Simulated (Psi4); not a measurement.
# SiH2O (oxosilane): B2PLYP/def2-TZVPP (density fitting for correlation)

What is the vertical ionisation energy of SiH2O (oxosilane) at B2PLYP/def2-TZVPP (density fitting for correlation)? 

The results are computed with Psi4 1.11.

2 further runs of the same task are left out: 2 set aside as unsound or not needed.

**1. The molecule**

SiH2O: 4 atoms, total charge 0, spin state singlet. SMILES: `O=[SiH2]`. Geometry: relaxed at PBE0-D4/def2-TZVP.

Bond lengths: O1–Si2 1.516 Å, Si2–H3 1.485 Å, Si2–H4 1.486 Å. Angles: O1–Si2–H3 124.0°, O1–Si2–H4 124.0°, H3–Si2–H4 111.9°.

**2. A single-point energy at B2PLYP/def2-TZVPP (density fitting for correlation)**

The input, calc.inp:

```
memory 2.2 GB

molecule geom {
  0 1
  O
  Si 1 1.515752
  H 2 1.485479 1 124.04596
  H 2 1.485583 3 111.91136 1 -179.99635
  symmetry c1
}

set {
  basis def2-TZVPP
  puream true
  e_convergence 1e-09
  d_convergence 1e-08
  scf_type pk
  dft_radial_points 99
  dft_spherical_points 590
  num_frozen_docc 6
}

energy("b2plyp")
```

Run with:

```bash
$ psi4 -n 1 calc.inp calc.out
```

calc.out:

```text
[...]
  Running in c1 symmetry.
[...]
  Nuclear repulsion =   52.484779902490381
[...]
  Multiplicity = 1
[...]
  Nalpha       = 12
  Nbeta        = 12
[...]
    Number of basis functions: 101
[...]
   @RKS iter   1:  -365.44337848341058   -4.45226e-01   7.45995e-03 ADIIS/DIIS
[...]
   @RKS iter  11:  -365.66171642184281   -4.37694e-12   1.98848e-09 DIIS
[...]
    Orbital Energies [Eh]
    ---------------------
    Doubly Occupied:
       1A    -67.272040     2A    -19.687191     3A     -5.671310
       4A     -3.929271     5A     -3.923258     6A     -3.922490
       7A     -1.060889     8A     -0.601376     9A     -0.463753
      10A     -0.427273    11A     -0.378232    12A     -0.356238
[...]
  @RKS Final Energy:  -365.66171642184281
   => Energetics <=
    Nuclear Repulsion Energy =             52.4847799024903807
    One-Electron Energy =                -610.5522070170559346
    Two-Electron Energy =                 206.8636954430630510
    DFT Exchange-Correlation Energy =     -14.4579847503402341
    Empirical Dispersion Energy =           0.0000000000000000
    VV10 Nonlocal Energy =                  0.0000000000000000
    Total Energy =                       -365.6617164218427547
[...]
 Multipole Moments:
 ------------------------------------------------------------------------------------
     Multipole            Electronic (a.u.)      Nuclear  (a.u.)        Total (a.u.)
 ------------------------------------------------------------------------------------
 L = 1.  Multiply by 2.5417464519 to convert [e a0] to [Debye]
 Dipole X            :         -0.0001017            0.0000787           -0.0000231
 Dipole Y            :         -0.0001868            0.0001198           -0.0000669
 Dipole Z            :         -0.9121270            2.4851800            1.5730529
 Magnitude           :                                                    1.5730529
[...]
```

It took 8.1 s on 1 thread of Intel Xeon 6975P-C (Granite Rapids), shared host; peak memory 0.97 GiB.

**3. The doublet cation**

The input, h2osi.xyz:

```xyz
4
H2OSi
O     -0.283200     0.413500     1.469500
Si    -0.006700     0.009800     0.034900
H      0.439900    -1.346000    -0.376200
H     -0.150000     0.922700    -1.128300
```

The input, run_ase.py:

```python
import numpy as np
from ase.calculators.psi4 import Psi4
from ase.io import read

atoms = read('h2osi.xyz')
calc = Psi4(atoms=atoms, method='b2plyp', basis='def2-TZVPP', memory='2200MB', num_threads=1, charge=1, multiplicity=2, label='h2osi', reference='uks')
calc.psi4.set_options({'puream': True, 'e_convergence': 1e-09, 'd_convergence': 1e-08, 'scf_type': 'pk', 'dft_radial_points': 99, 'dft_spherical_points': 590, 'num_frozen_docc': 6, 'maxiter': 100})
atoms.calc = calc

print(f'energy: {atoms.get_potential_energy():.6f} eV')
```

Run with:

```bash
$ python run_ase.py
```

h2osi.dat:

```text
[...]
  Running in c1 symmetry.
[...]
  Nuclear repulsion =   52.484789994440831
[...]
  Multiplicity = 2
[...]
  Nalpha       = 12
  Nbeta        = 11
[...]
    Number of basis functions: 101
[...]
   @UKS iter   1:  -365.00293627345889   -4.78614e-03   6.98239e-03 DIIS/ADIIS
[...]
   @UKS iter  15:  -365.28983356720039   -4.88853e-12   3.30247e-09 DIIS
[...]
   @S^2 Observed:                7.584357139E-01
[...]
    Orbital Energies [Eh]
    ---------------------
    Alpha Occupied:
       1A    -67.576787     2A    -20.101043     3A     -5.976789
       4A     -4.233803     5A     -4.229411     6A     -4.227022
       7A     -1.486247     8A     -0.891592     9A     -0.844123
      10A     -0.783250    11A     -0.765223    12A     -0.695354
    Alpha Virtual:
      13A     -0.292647    14A     -0.212779    15A     -0.149018
      16A     -0.087644    17A     -0.044281    18A     -0.018330
      19A     -0.017795    20A      0.015028    21A      0.033804
      22A      0.089664    23A      0.119561    24A      0.154170
      25A      0.197732    26A      0.257354    27A      0.335217
[...]
  @UKS Final Energy:  -365.28983356720039
   => Energetics <=
    Nuclear Repulsion Energy =             52.4847899944408312
    One-Electron Energy =                -602.7155682186918284
    Two-Electron Energy =                 199.2525037017818192
    DFT Exchange-Correlation Energy =     -14.3115590447311742
    Empirical Dispersion Energy =           0.0000000000000000
    VV10 Nonlocal Energy =                  0.0000000000000000
    Total Energy =                       -365.2898335672003327
[...]
 Multipole Moments:
 ------------------------------------------------------------------------------------
     Multipole            Electronic (a.u.)      Nuclear  (a.u.)        Total (a.u.)
 ------------------------------------------------------------------------------------
 L = 1.  Multiply by 2.5417464519 to convert [e a0] to [Debye]
 Dipole X            :         -0.2103885            0.4532372            0.2428487
 Dipole Y            :          0.3072660           -0.6618064           -0.3545403
 Dipole Z            :          1.0922862           -2.3521705           -1.2598843
 Magnitude           :                                                    1.3311585
[...]
```

On the terminal:

```text
energy: -9942.570173 eV
```

Run time: 14 s. Hardware: 1 thread of Intel Xeon 6975P-C (Granite Rapids), shared host; peak memory 0.98 GiB.

**4. Summary of results**

Level: B2PLYP/def2-TZVPP (density fitting for correlation), 6 core orbitals frozen.

```
                                                                quantity          value
                                             singlet SiH2O: total energy  -365.78273 Eh
                        singlet SiH2O: HOMO energy (SCF part's orbitals)       -9.69 eV
                        singlet SiH2O: LUMO energy (SCF part's orbitals)       -1.00 eV
                      singlet SiH2O: HOMO–LUMO gap (SCF part's orbitals)        8.69 eV
                                            doublet cation: total energy  -365.38272 Eh
doublet cation: HOMO energy (SCF part's orbitals) (highest over α and β)      -18.92 eV
 doublet cation: LUMO energy (SCF part's orbitals) (lowest over α and β)      -10.81 eV
                                                    doublet cation: ⟨S²⟩          0.758
                      vertical ionisation energy (to the doublet cation)      10.885 eV
```

Removing an electron at fixed nuclei costs 10.88 eV (1050 kJ/mol). −ε(HOMO) before ionisation, 9.69 eV, is 1.19 eV below this ionisation energy.
